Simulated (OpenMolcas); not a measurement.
# C4H6O2 (methyl acrylate): RI-MP2/ANO-RCC-VDZP (DKH2, RICD fitting)

What is the energy change on altering one bond length of C4H6O2 (methyl acrylate) at RI-MP2/ANO-RCC-VDZP (DKH2, RICD fitting)? 

Program for the calculation: OpenMolcas 26.06.

### 1 The structure to begin with

C4H6O2: 12 atoms, total charge 0, spin state singlet. As SMILES, `C=CC(=O)OC`. The coordinates come from a PBE0-D4/def2-TZVP relaxation. This is one conformer, not always the lowest.

Bond lengths: C1–C2 1.325 Å, C2–C3 1.478 Å, C3–O4 1.203 Å, C3–O5 1.341 Å, O5–C6 1.423 Å, C1–H7 1.084 Å, C1–H8 1.083 Å, C2–H9 1.084 Å, C6–H10 1.091 Å, C6–H11 1.088 Å, C6–H12 1.091 Å. Some angles: C1–C2–C3 120.5°, C2–C3–O4 125.8°, C2–C3–O5 110.7°, O4–C3–O5 123.5°, C3–O5–C6 115.1°, C1–C2–H9 122.5°, C3–C2–H9 117.0°, C2–C1–H7 120.1°, C2–C1–H8 121.6°, O5–C6–H10 110.6°.

### 2 The energy at RI-MP2/ANO-RCC-VDZP (DKH2, RICD fitting)

Input file geom.xyz:

```xyz
12

C     -2.188400     1.173500     0.033200
C     -0.898000     1.068600     0.317400
C     -0.132300    -0.126500    -0.095900
O     -0.573100    -1.071600    -0.696400
O      1.147600    -0.025700     0.290700
C      1.973000    -1.129800    -0.060300
H     -2.692500     0.379400    -0.506600
H     -2.765600     2.041400     0.327700
H     -0.356100     1.838200     0.854600
H      1.998300    -1.261200    -1.143100
H      2.964900    -0.893300     0.318300
H      1.599100    -2.048400     0.394500
```

Input file job.inp:

```
&GATEWAY
  COORD
  geom.xyz
  BASIS
  ANO-RCC-VDZP
  GROUP
  NoSym
  RICD

&SEWARD

&SCF
  PRORBITALS
  0

&MBPT2
  FROZEN
  6
```

On the command line:

```sh
$ export MOLCAS_MEM=1860
$ pymolcas job.inp > job.log
```

The log of the run:

```text
--- Start Module: gateway ---
[...]
--- Stop Module: gateway /rc=_RC_ALL_IS_WELL_ ---
[...]
      Basis functions          114
[...]
--- Start Module: scf ---
[...]
       Convergence after  13 Iterations
[...]
::    Total SCF energy                               -304.9532561708
[...]
      Total spin, S                                     0.0000000000
[...]
      Total electronic charge=   46.000000
      Total            charge=   -0.000000
[...]
      Dipole Moment (debye):
      Origin of the operator (angstrom)=   -0.0582   -0.0658   -0.0454
                   X=  5.3560E-01               Y=  1.3836E+00               Z=  8.4984E-01           Total=  1.7098E+00
      Quadrupole Moment (debye*angstrom):
[...]
--- Stop Module: scf /rc=_RC_ALL_IS_WELL_ ---
[...]
--- Start Module: mbpt2 ---
[...]
WARNING!
Default frozen orbitals as non valence orbitals is overwritten by user input.
Default values:   6
[...]
       Reference weight ( Cref**2 )         =        0.76940
::    Total MBPT2 energy                             -305.8751487201
[...]
--- Stop Module: mbpt2 /rc=_RC_ALL_IS_WELL_ ---
[...]
```

Run time: 8.1 s. Hardware: 1 thread of Arm Neoverse V2, shared host; peak memory 0.082 GiB.

### 3 The distorted shape, same level

Input file geom.xyz:

```xyz
12

C     -2.508366     1.148301    -0.063447
C     -1.217966     1.043401     0.220753
C     -0.452266    -0.151699    -0.192547
O     -0.893066    -1.096799    -0.793047
O      1.147600    -0.025700     0.290700
C      1.973000    -1.129800    -0.060300
H     -3.012466     0.354201    -0.603247
H     -3.085566     2.016201     0.231053
H     -0.676066     1.813001     0.757953
H      1.998300    -1.261200    -1.143100
H      2.964900    -0.893300     0.318300
H      1.599100    -2.048400     0.394500
```

Input file job.input:

```
* C4H6O2 RI-MP2

&gateway
 coord = geom.xyz
 basis = ANO-RCC-VDZP
 group = NoSym
 ricd

&seward

&scf
 prorbitals = 0

&mbpt2
 frozen = 6
```

On the command line:

```sh
$ export MOLCAS_MEM=1860
$ pymolcas job.input > job.log
```

The log of the run:

```text
--- Start Module: gateway ---
[...]
--- Stop Module: gateway /rc=_RC_ALL_IS_WELL_ ---
[...]
      Basis functions          114
[...]
--- Start Module: scf ---
[...]
       Convergence after  13 Iterations
[...]
::    Total SCF energy                               -304.8968015568
[...]
      Total spin, S                                     0.0000000000
[...]
      Total electronic charge=   46.000000
      Total            charge=   -0.000000
[...]
      Dipole Moment (debye):
      Origin of the operator (angstrom)=   -0.2628   -0.0820   -0.1072
                   X= -1.3989E+00               Y=  1.5447E+00               Z=  4.2639E-01           Total=  2.1272E+00
      Quadrupole Moment (debye*angstrom):
[...]
--- Stop Module: scf /rc=_RC_ALL_IS_WELL_ ---
[...]
--- Start Module: mbpt2 ---
[...]
WARNING!
Default frozen orbitals as non valence orbitals is overwritten by user input.
Default values:   6
[...]
       Reference weight ( Cref**2 )         =        0.75677
::    Total MBPT2 energy                             -305.8391434306
[...]
--- Stop Module: mbpt2 /rc=_RC_ALL_IS_WELL_ ---
[...]
```

Run time: 8.1 s. Hardware: 1 thread of Arm Neoverse V2, shared host; peak memory 0.082 GiB.

### 4 Outcome

Level: RI-MP2/ANO-RCC-VDZP (DKH2, RICD fitting), 6 core orbitals frozen.

| quantity | value |
| --- | --- |
| first shape: total energy | -305.87515 Eh |
| first shape: dipole moment (mean-field density) | 1.71 D |
| first shape: HOMO energy (Hartree–Fock orbitals) | -10.77 eV |
| first shape: LUMO energy (Hartree–Fock orbitals) | 2.38 eV |
| first shape: HOMO–LUMO gap (Hartree–Fock orbitals) | 13.15 eV |
| first shape: correlation energy (6 core orbitals frozen) | -921.9 mEh |
| distorted shape: total energy | -305.83914 Eh |
| distorted shape: dipole moment (mean-field density) | 2.13 D |
| distorted shape: HOMO energy (Hartree–Fock orbitals) | -11.24 eV |
| distorted shape: LUMO energy (Hartree–Fock orbitals) | 1.98 eV |
| distorted shape: HOMO–LUMO gap (Hartree–Fock orbitals) | 13.22 eV |
| distorted shape: correlation energy (6 core orbitals frozen) | -942.3 mEh |
| energy change with the C3–O5 bond stretched from 1.341 to 1.676 Å | 0.980 eV |

What this shows: With the C3–O5 bond stretched from 1.341 to 1.676 Å the energy rises by 0.98 eV (22.6 kcal/mol). The first shape isn't relaxed at this level, so the change isn't measured from a minimum. Mulliken charges (distorted shape) of the mean-field density run from -0.58 on O5 to +0.59 on C3; they depend strongly on the basis.
